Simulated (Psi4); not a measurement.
# AlH3Cl− (SMILES [AlH3-][Cl]) at UMP2.5/aug-cc-pVDZ

Aim: the vertical singlet–triplet gap of AlH3Cl− at UMP2.5/aug-cc-pVDZ, from 2 runs. 

The calculation is run with Psi4 1.11.

1 further run of the same task is left out (set aside as unsound or not needed).

## Step 1: Starting point

AlH3Cl−: 5 atoms, total charge -1, spin state singlet. As SMILES, `[AlH3-][Cl]`. The shape comes from GFN2-xTB, which is rough for such elements, and wasn't checked as a minimum.

Bond lengths: Al1–Cl2 2.098 Å, Al1–H3 1.609 Å, Al1–H4 1.608 Å, Al1–H5 1.608 Å. Angles: Cl2–Al1–H3 107.0°, Cl2–Al1–H4 107.0°, Cl2–Al1–H5 107.1°, H3–Al1–H4 111.8°, H3–Al1–H5 111.7°, H4–Al1–H5 111.8°.

## Step 2: The energy at UMP2.5/aug-cc-pVDZ

Input file job.dat:

```
memory 1.6 GB

molecule m {
  -1 1
  Al     0.109160    -0.000440    -0.082500
  Cl    -1.562720    -0.002110     1.184250
  H      0.226090     1.478490    -0.704190
  H     -0.160190    -1.106410    -1.218300
  H      1.387660    -0.369540     0.820730
}

set globals {
  basis aug-cc-pVDZ
  reference uhf
  scf_type pk
  freeze_core true
  mp_type conv
}

E, wfn = energy("mp2.5", return_wfn=True)
```

Command:

```console
$ psi4 job.dat job.out -n 1
```

job.out:

```text
[...]
  Running in c1 symmetry.
[...]
  Nuclear repulsion =   78.196689782907086
[...]
  Multiplicity = 1
[...]
  Nalpha       = 17
  Nbeta        = 17
[...]
    Number of basis functions: 81
[...]
   @UHF iter   1:  -703.22676596560245   -6.32661e-01   2.33770e-03 DIIS/ADIIS
[...]
   @UHF iter  10:  -703.25830768977653    1.25056e-12   1.49490e-09 DIIS
[...]
   @S^2 Observed:               -2.842170943E-14
[...]
    Orbital Energies [Eh]
    ---------------------
    Alpha Occupied:
       1A   -104.608977     2A    -58.259559     3A    -10.339233
       4A     -7.806207     5A     -7.804299     6A     -7.804298
       7A     -4.673924     8A     -2.989949     9A     -2.987471
      10A     -2.987470    11A     -0.877529    12A     -0.392293
      13A     -0.282461    14A     -0.282424    15A     -0.278987
      16A     -0.203146    17A     -0.202992
    Alpha Virtual:
      18A      0.127382    19A      0.127398    20A      0.132285
      21A      0.169431    22A      0.222971    23A      0.222994
      24A      0.227900    25A      0.266497    26A      0.295556
[...]
  @UHF Final Energy:  -703.25830768977653
   => Energetics <=
    Nuclear Repulsion Energy =             78.1966897829070859
    One-Electron Energy =               -1137.3475552517490996
    Two-Electron Energy =                 355.8925577790656121
    Total Energy =                       -703.2583076897765295
  UHF NO Occupations:
  HONO-2 :   15  A 2.0000000
  HONO-1 :   16  A 2.0000000
[...]
 Multipole Moments:
 ------------------------------------------------------------------------------------
     Multipole            Electronic (a.u.)      Nuclear  (a.u.)        Total (a.u.)
 ------------------------------------------------------------------------------------
 L = 1.  Multiply by 2.5417464519 to convert [e a0] to [Debye]
 Dipole X            :         -4.3769369            3.4416347           -0.9353022
 Dipole Y            :         -0.0092418            0.0059608           -0.0032810
 Dipole Z            :          3.3180450           -2.6086279            0.7094171
 Magnitude           :                                                    1.1739138
[...]
	SCS-MP2 Total Energy (a.u.)        :  -703.51016246624943
	SOS-MP2 Total Energy (a.u.)        :  -703.51269061908874
	SCSN-MP2 Total Energy (a.u.)       :  -703.34827764792067
[...]
	SOS-PI-MP2 Total Energy (a.u.)     :  -703.53225853672814
[...]
	MP2 Total Energy (a.u.)            :  -703.50510616057056
[...]
```

It took 7.5 s on 1 thread of AMD EPYC 9R45 (Zen 5), shared host; peak memory 0.49 GiB.

## Step 3: The triplet

Input file alclh3.xyz:

```xyz
5
AlClH3
Al     0.109160    -0.000440    -0.082500
Cl    -1.562720    -0.002110     1.184250
H      0.226090     1.478490    -0.704190
H     -0.160190    -1.106410    -1.218300
H      1.387660    -0.369540     0.820730
```

Input file job.py:

```python
import psi4

psi4.set_memory('1600 MB')
psi4.set_num_threads(1)
psi4.set_output_file('psi4.out', False)

with open('alclh3.xyz') as f:
    atoms = ''.join(f.readlines()[2:])
geom = psi4.geometry('-1 3\n' + atoms + '')

psi4.set_options({
    'basis': 'aug-cc-pVDZ',
    'reference': 'uhf',
    'scf_type': 'pk',
    'freeze_core': True,
    'mp_type': 'conv',
})

e_tot = psi4.energy('mp2.5')
print(f'total energy {e_tot:.8f} hartree = {e_tot * 27.211386:.5f} eV')
```

Command:

```console
$ python job.py
```

psi4.out:

```text
[...]
  Running in c1 symmetry.
[...]
  Nuclear repulsion =   78.196689782907086
[...]
  Multiplicity = 3
[...]
  Nalpha       = 18
  Nbeta        = 16
[...]
    Number of basis functions: 81
[...]
   @UHF iter   1:  -702.97734809099484   -3.83243e-01   2.43129e-03 DIIS/ADIIS
[...]
   @UHF iter  29:  -703.07479137287851   -3.25144e-11   4.17544e-09 DIIS
[...]
   @S^2 Observed:                2.013576675E+00
[...]
    Orbital Energies [Eh]
    ---------------------
    Alpha Occupied:
       1A   -104.701238     2A    -58.399178     3A    -10.430571
       4A     -7.897737     5A     -7.896412     6A     -7.895093
       7A     -4.812945     8A     -3.131265     9A     -3.126412
      10A     -3.123803    11A     -0.968556    12A     -0.613046
      13A     -0.445847    14A     -0.377499    15A     -0.372536
      16A     -0.344714    17A     -0.305025    18A      0.019610
    Alpha Virtual:
      19A      0.110420    20A      0.110742    21A      0.127815
      22A      0.176652    23A      0.198580    24A      0.198937
      25A      0.214486    26A      0.220071    27A      0.234724
[...]
  @UHF Final Energy:  -703.07479137287851
   => Energetics <=
    Nuclear Repulsion Energy =             78.1966897829070859
    One-Electron Energy =               -1133.5365342704094473
    Two-Electron Energy =                 352.2650531146238677
    Total Energy =                       -703.0747913728785079
  UHF NO Occupations:
  HONO-2 :   16  A 1.9949224
  HONO-1 :   17  A 1.0000000
[...]
 Multipole Moments:
 ------------------------------------------------------------------------------------
     Multipole            Electronic (a.u.)      Nuclear  (a.u.)        Total (a.u.)
 ------------------------------------------------------------------------------------
 L = 1.  Multiply by 2.5417464519 to convert [e a0] to [Debye]
 Dipole X            :         -7.1628466            3.4416347           -3.7212119
 Dipole Y            :         -1.3367501            0.0059608           -1.3307894
 Dipole Z            :          5.9100729           -2.6086279            3.3014451
 Magnitude           :                                                    5.1495590
[...]
	SCS-MP2 Total Energy (a.u.)        :  -703.30329638333762
	SOS-MP2 Total Energy (a.u.)        :  -703.30386990263639
	SCSN-MP2 Total Energy (a.u.)       :  -703.16480431691355
[...]
	SOS-PI-MP2 Total Energy (a.u.)     :  -703.32149132800237
[...]
	MP2 Total Energy (a.u.)            :  -703.30214934474009
[...]
```

On the terminal:

```text
total energy -703.31599884 hartree = -19138.20312 eV
```

It took 8.7 s on 1 thread of AMD EPYC 9R45 (Zen 5), shared host; peak memory 0.49 GiB.

## Step 4: Results

At UMP2.5/aug-cc-pVDZ, 10 core orbitals frozen:

| quantity | value |
| --- | --- |
| singlet: total energy | -703.52098 Eh |
| singlet: HOMO energy (Hartree–Fock orbitals) | -5.52 eV |
| singlet: LUMO energy (Hartree–Fock orbitals) | 3.47 eV |
| singlet: HOMO–LUMO gap (to an unbound level, set by the basis) | 8.99 eV |
| singlet: correlation energy (10 core orbitals frozen) | -262.7 mEh |
| triplet: total energy | -703.31600 Eh |
| triplet: HOMO energy (Hartree–Fock orbitals) (highest over α and β) | 0.53 eV |
| triplet: correlation energy (10 core orbitals frozen) | -241.2 mEh |
| triplet: ⟨S²⟩ of the reference determinant | 2.014 |
| vertical energy of the triplet above the singlet | 5.578 eV |

**Reading.** At this shape the triplet lies 5.58 eV (538 kJ/mol) above the singlet. For an anion a state so high probably lies above electron detachment. The HOMO (triplet) lies at positive energy, 0.53 eV: the electron is unbound at this level or held by a compact basis; values depend on the basis.
